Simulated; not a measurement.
Geometry (Å), basis def2-TZVP:
```xyz
11

C      0.14811     0.21316     1.48393
C      0.00166     0.21257     0.11485
H      0.21399     1.13475     2.04847
H      0.12170    -0.70078     2.06690
C     -0.05856     1.30875    -0.71747
H      0.04842     2.31810    -0.34169
H     -0.10763     1.20321    -1.79567
C     -0.10042    -1.14391    -0.56397
H     -0.18899    -1.94876     0.16874
H     -0.97039    -1.18914    -1.22587
H      0.78538    -1.34409    -1.17670
```

Output of a run of the program:

```
WARN dft: RAYON_NUM_THREADS=4 ignored (pool sized by the plan → 4); use --threads N
Functional definition: B3LYP
integrals: 0.07 GiB planned
1028 factors; their error is unknown
mean field: 0.71 GiB planned
mean field evaluation 1: about -4254.8691 eV, gradient 5.6e1 eV
mean field evaluation 2: about -4247.5761 eV, gradient 7.4e1 eV
mean field evaluation 4: about -4262.6320 eV, gradient 4.5e0 eV
mean field evaluation 8: about -4262.6657 eV, gradient 4.8e-1 eV
mean field evaluation 16: about -4262.6661 eV, gradient 3.8e-5 eV
mean field -4262.66607321 eV, -156.6500888518 hartree, gradient 3.8e-5 eV, S^2 0.000000; 0 other end points of the search recorded, 0 dependent functions left out
the calculation of the forces begins
reference -4262.66634531 eV, -156.6500988511 hartree; 16, 16 occupied and 150, 150 virtual orbitals, 1028 factors
relax step   1: F+E_penalty+E_count = -4263.00141322 eV  Δ(F+E_penalty+E_count) = +0.000e0 eV  max|allowed force component| = 7.322e-1 eV/Å  Δτ_max = 0.0000 Å  (27 SCF iters, accepted)
these checks for a lower state are left out or cut short: starts, cluster_reference, orbital_swaps, neighbouring_geometries, increment
integrals: 0.07 GiB planned
1028 factors; their error is unknown
mean field: 0.71 GiB planned
mean field -4262.68220578 eV, -156.6506817128 hartree, gradient 1.2e-5 eV, S^2 0.000000; 0 other end points of the search recorded, 0 dependent functions left out
the calculation of the forces begins
reference -4262.68247822 eV, -156.6506917246 hartree; 16, 16 occupied and 150, 150 virtual orbitals, 1028 factors
relax step   2: F+E_penalty+E_count = -4263.01676474 eV  Δ(F+E_penalty+E_count) = -1.535e-2 eV  max|allowed force component| = 2.551e-1 eV/Å  Δτ_max = 0.0320 Å  (32 SCF iters, accepted)
these checks for a lower state are left out or cut short: starts, cluster_reference, orbital_swaps, neighbouring_geometries, increment
integrals: 0.07 GiB planned
1028 factors; their error is unknown
mean field: 0.71 GiB planned
mean field -4262.68450246 eV, -156.6507661140 hartree, gradient 1.2e-5 eV, S^2 0.000000; 0 other end points of the search recorded, 0 dependent functions left out
the calculation of the forces begins
reference -4262.68477522 eV, -156.6507761377 hartree; 16, 16 occupied and 150, 150 virtual orbitals, 1028 factors
relax step   3: F+E_penalty+E_count = -4263.01873438 eV  Δ(F+E_penalty+E_count) = -1.970e-3 eV  max|allowed force component| = 9.412e-2 eV/Å  Δτ_max = 0.0280 Å  (32 SCF iters, accepted)
these checks for a lower state are left out or cut short: starts, cluster_reference, orbital_swaps, neighbouring_geometries, increment
integrals: 0.07 GiB planned
1028 factors; their error is unknown
mean field: 0.71 GiB planned
mean field evaluation 32: about -4262.6981 eV, gradient 6.0e-2 eV
mean field -4262.68744947 eV, -156.6508744145 hartree, gradient 1.3e-5 eV, S^2 0.000000; 0 other end points of the search recorded, 0 dependent functions left out
the calculation of the forces begins
reference -4262.68772095 eV, -156.6508843913 hartree; 16, 16 occupied and 150, 150 virtual orbitals, 1028 factors
relax step   4: F+E_penalty+E_count = -4263.02195911 eV  Δ(F+E_penalty+E_count) = -3.225e-3 eV  max|allowed force component| = 3.731e-2 eV/Å  Δτ_max = 0.0952 Å  (30 SCF iters, accepted)
these checks for a lower state are left out or cut short: starts, cluster_reference, orbital_swaps, neighbouring_geometries, increment
integrals: 0.07 GiB planned
1028 factors; their error is unknown
mean field: 0.71 GiB planned
mean field -4262.66115980 eV, -156.6499082872 hartree, gradient 1.6e-5 eV, S^2 0.000000; 0 other end points of the search recorded, 0 dependent functions left out
the calculation of the forces begins
reference -4262.66142788 eV, -156.6499181390 hartree; 16, 16 occupied and 150, 150 virtual orbitals, 1028 factors
relax step   5: F+E_penalty+E_count = -4262.99557692 eV  Δ(F+E_penalty+E_count) = +2.638e-2 eV  max|allowed force component| = 7.261e-1 eV/Å  Δτ_max = 0.1984 Å  (30 SCF iters, rejected (line search))
these checks for a lower state are left out or cut short: starts, cluster_reference, orbital_swaps, neighbouring_geometries, increment
integrals: 0.07 GiB planned
1028 factors; their error is unknown
mean field: 0.71 GiB planned
mean field -4262.68947620 eV, -156.6509488956 hartree, gradient 1.2e-5 eV, S^2 0.000000; 0 other end points of the search recorded, 0 dependent functions left out
the calculation of the forces begins
reference -4262.68974719 eV, -156.6509588542 hartree; 16, 16 occupied and 150, 150 virtual orbitals, 1028 factors
relax step   6: F+E_penalty+E_count = -4263.02396660 eV  Δ(F+E_penalty+E_count) = -2.007e-3 eV  max|allowed force component| = 3.668e-2 eV/Å  Δτ_max = 0.0741 Å  (31 SCF iters, accepted)
these checks for a lower state are left out or cut short: starts, cluster_reference, orbital_swaps, neighbouring_geometries, increment
integrals: 0.07 GiB planned
1028 factors; their error is unknown
mean field: 0.71 GiB planned
mean field -4262.68932831 eV, -156.6509434610 hartree, gradient 1.3e-5 eV, S^2 0.000000; 0 other end points of the search recorded, 0 dependent functions left out
the calculation of the forces begins
reference -4262.68959862 eV, -156.6509533944 hartree; 16, 16 occupied and 150, 150 virtual orbitals, 1028 factors
relax step   7: F+E_penalty+E_count = -4263.02363675 eV  Δ(F+E_penalty+E_count) = +3.299e-4 eV  max|allowed force component| = 1.894e-1 eV/Å  Δτ_max = 0.0976 Å  (31 SCF iters, rejected (line search))
these checks for a lower state are left out or cut short: starts, cluster_reference, orbital_swaps, neighbouring_geometries, increment
integrals: 0.07 GiB planned
1028 factors; their error is unknown
mean field: 0.71 GiB planned
mean field evaluation 64: about -4262.6908 eV, gradient 1.1e-5 eV
mean field -4262.69076103 eV, -156.6509961124 hartree, gradient 1.1e-5 eV, S^2 0.000000; 0 other end points of the search recorded, 0 dependent functions left out
the calculation of the forces begins
reference -4262.69103124 eV, -156.6510060425 hartree; 16, 16 occupied and 150, 150 virtual orbitals, 1028 factors
relax step   8: F+E_penalty+E_count = -4263.02522238 eV  Δ(F+E_penalty+E_count) = -1.256e-3 eV  max|allowed force component| = 9.346e-3 eV/Å  Δτ_max = 0.0488 Å  (30 SCF iters, accepted)
these checks for a lower state are left out or cut short: starts, cluster_reference, orbital_swaps, neighbouring_geometries, increment
integrals: 0.07 GiB planned
1028 factors; their error is unknown
mean field: 0.71 GiB planned
mean field -4262.69127073 eV, -156.6510148434 hartree, gradient 1.1e-5 eV, S^2 0.000000; 0 other end points of the search recorded, 0 dependent functions left out
the calculation of the forces begins
reference -4262.69154047 eV, -156.6510247562 hartree; 16, 16 occupied and 150, 150 virtual orbitals, 1028 factors
relax step   9: F+E_penalty+E_count = -4263.02567672 eV  Δ(F+E_penalty+E_count) = -4.543e-4 eV  max|allowed force component| = 5.877e-2 eV/Å  Δτ_max = 0.0488 Å  (31 SCF iters, accepted)
these checks for a lower state are left out or cut short: starts, cluster_reference, orbital_swaps, neighbouring_geometries, increment
integrals: 0.07 GiB planned
1028 factors; their error is unknown
mean field: 0.71 GiB planned
mean field -4262.69139830 eV, -156.6510195314 hartree, gradient 1.1e-5 eV, S^2 0.000000; 0 other end points of the search recorded, 0 dependent functions left out
the calculation of the forces begins
reference -4262.69166830 eV, -156.6510294537 hartree; 16, 16 occupied and 150, 150 virtual orbitals, 1028 factors
relax step  10: F+E_penalty+E_count = -4263.02577063 eV  Δ(F+E_penalty+E_count) = -9.391e-5 eV  max|allowed force component| = 6.456e-2 eV/Å  Δτ_max = 0.0176 Å  (32 SCF iters, accepted)
these checks for a lower state are left out or cut short: starts, cluster_reference, orbital_swaps, neighbouring_geometries, increment
integrals: 0.07 GiB planned
1028 factors; their error is unknown
mean field: 0.71 GiB planned
mean field -4262.69173713 eV, -156.6510319833 hartree, gradient 1.1e-5 eV, S^2 0.000000; 0 other end points of the search recorded, 0 dependent functions left out
the calculation of the forces begins
reference -4262.69200696 eV, -156.6510418995 hartree; 16, 16 occupied and 150, 150 virtual orbitals, 1028 factors
relax step  11: F+E_penalty+E_count = -4263.02616169 eV  Δ(F+E_penalty+E_count) = -3.911e-4 eV  max|allowed force component| = 6.203e-3 eV/Å  Δτ_max = 0.0144 Å  (32 SCF iters, accepted)
these checks for a lower state are left out or cut short: starts, cluster_reference, orbital_swaps, neighbouring_geometries, increment
integrals: 0.07 GiB planned
1028 factors; their error is unknown
mean field: 0.71 GiB planned
mean field -4262.69177362 eV, -156.6510333243 hartree, gradient 1.1e-5 eV, S^2 0.000000; 0 other end points of the search recorded, 0 dependent functions left out
the calculation of the forces begins
reference -4262.69204338 eV, -156.6510432378 hartree; 16, 16 occupied and 150, 150 virtual orbitals, 1028 factors
relax step  12: F+E_penalty+E_count = -4263.02620000 eV  Δ(F+E_penalty+E_count) = -3.831e-5 eV  max|allowed force component| = 6.421e-3 eV/Å  Δτ_max = 0.0118 Å  (32 SCF iters, accepted)
these checks for a lower state are left out or cut short: starts, cluster_reference, orbital_swaps, neighbouring_geometries, increment
integrals: 0.07 GiB planned
1028 factors; their error is unknown
mean field: 0.71 GiB planned
mean field evaluation 96: about -4262.6914 eV, gradient 4.8e-1 eV
mean field -4262.69177941 eV, -156.6510335369 hartree, gradient 1.1e-5 eV, S^2 0.000000; 0 other end points of the search recorded, 0 dependent functions left out
the calculation of the forces begins
reference -4262.69204919 eV, -156.6510434513 hartree; 16, 16 occupied and 150, 150 virtual orbitals, 1028 factors
relax step  13: F+E_penalty+E_count = -4263.02621259 eV  Δ(F+E_penalty+E_count) = -1.259e-5 eV  max|allowed force component| = 3.785e-3 eV/Å  Δτ_max = 0.0125 Å  (32 SCF iters, accepted)
these checks for a lower state are left out or cut short: starts, cluster_reference, orbital_swaps, neighbouring_geometries, increment
integrals: 0.07 GiB planned
1028 factors; their error is unknown
mean field: 0.71 GiB planned
mean field -4262.69178293 eV, -156.6510336662 hartree, gradient 1.1e-5 eV, S^2 0.000000; 0 other end points of the search recorded, 0 dependent functions left out
the calculation of the forces begins
reference -4262.69205268 eV, -156.6510435797 hartree; 16, 16 occupied and 150, 150 virtual orbitals, 1028 factors
relax step  14: F+E_penalty+E_count = -4263.02621664 eV  Δ(F+E_penalty+E_count) = -4.051e-6 eV  max|allowed force component| = 2.952e-3 eV/Å  Δτ_max = 0.0020 Å  (33 SCF iters, accepted)
these checks for a lower state are left out or cut short: starts, cluster_reference, orbital_swaps, neighbouring_geometries, increment
integrals: 0.07 GiB planned
1028 factors; their error is unknown
mean field: 0.71 GiB planned
mean field -4262.69178260 eV, -156.6510336544 hartree, gradient 1.1e-5 eV, S^2 0.000000; 0 other end points of the search recorded, 0 dependent functions left out
the calculation of the forces begins
reference -4262.69205238 eV, -156.6510435684 hartree; 16, 16 occupied and 150, 150 virtual orbitals, 1028 factors
relax step  15: F+E_penalty+E_count = -4263.02621749 eV  Δ(F+E_penalty+E_count) = -8.568e-7 eV  max|allowed force component| = 1.784e-3 eV/Å  Δτ_max = 0.0015 Å  (33 SCF iters, accepted)
integrals: 0.07 GiB planned
1028 factors; their error is unknown
mean field: 0.71 GiB planned
mean field evaluation 128: about -4262.7051 eV, gradient 3.2e-1 eV
mean field -4262.69178260 eV, -156.6510336544 hartree, gradient 1.1e-5 eV, S^2 0.000000; 1 other end points of the search recorded, 0 dependent functions left out
the calculation of the forces begins
reference -4262.69205238 eV, -156.6510435684 hartree; 16, 16 occupied and 150, 150 virtual orbitals, 1028 factors
Total energy: -4263.02648727 eV, -156.6633338240 hartree
Atom 0 at     0.191419     0.201198     1.494448 Å, force     0.000233    -0.000635    -0.000715 eV/Å
Atom 1 at    -0.013014     0.229237     0.118833 Å, force     0.000324     0.001155     0.000658 eV/Å
Atom 2 at     0.325281     1.112388     2.069131 Å, force    -0.000116     0.000127    -0.000083 eV/Å
Atom 3 at     0.253129    -0.738810     2.030518 Å, force    -0.000132     0.000063     0.000115 eV/Å
Atom 4 at    -0.119706     1.324177    -0.732399 Å, force    -0.000457    -0.001784    -0.000518 eV/Å
Atom 5 at    -0.016256     2.341478    -0.367970 Å, force     0.000025     0.000077     0.000338 eV/Å
Atom 6 at    -0.286990     1.190758    -1.794953 Å, force     0.000191     0.000634    -0.000052 eV/Å
Atom 7 at    -0.096751    -1.134732    -0.557411 Å, force     0.000191     0.000866     0.000316 eV/Å
Atom 8 at    -0.506529    -1.888168     0.122687 Å, force    -0.000057    -0.000219     0.000058 eV/Å
Atom 9 at    -0.732351    -1.095539    -1.447733 Å, force    -0.000149    -0.000109    -0.000152 eV/Å
Atom 10 at     0.895048    -1.478124    -0.873629 Å, force    -0.000053    -0.000173     0.000036 eV/Å
Dipole moment:    -0.016055    -0.480426    -0.239837 e Å
```

Write an input that produces this run.

This is not unique; one that fits is 
Input:
```yaml
crystal:
  periodic: [false, false, false]
  atoms:
    - {symbol: C, position_ang: [0.14811053, 0.21315551, 1.48393204]}
    - {symbol: C, position_ang: [0.00166096, 0.21257101, 0.11485100]}
    - {symbol: H, position_ang: [0.21399336, 1.13475020, 2.04846657]}
    - {symbol: H, position_ang: [0.12169648, -0.70077594, 2.06689581]}
    - {symbol: C, position_ang: [-0.05856035, 1.30874647, -0.71746917]}
    - {symbol: H, position_ang: [0.04842315, 2.31810468, -0.34168659]}
    - {symbol: H, position_ang: [-0.10762853, 1.20321313, -1.79567004]}
    - {symbol: C, position_ang: [-0.10042211, -1.14390592, -0.56397499]}
    - {symbol: H, position_ang: [-0.18898707, -1.94876285, 0.16874400]}
    - {symbol: H, position_ang: [-0.97038965, -1.18914062, -1.22586648]}
    - {symbol: H, position_ang: [0.78538354, -1.34409289, -1.17669923]}
basis:
  gaussian:
    orbitals: def2-TZVP
hamiltonian:
  xc: b3lyp
  dispersion: d3bj
total_charge: -1
relax: {f_tol: 0.002, max_steps: 150}
```
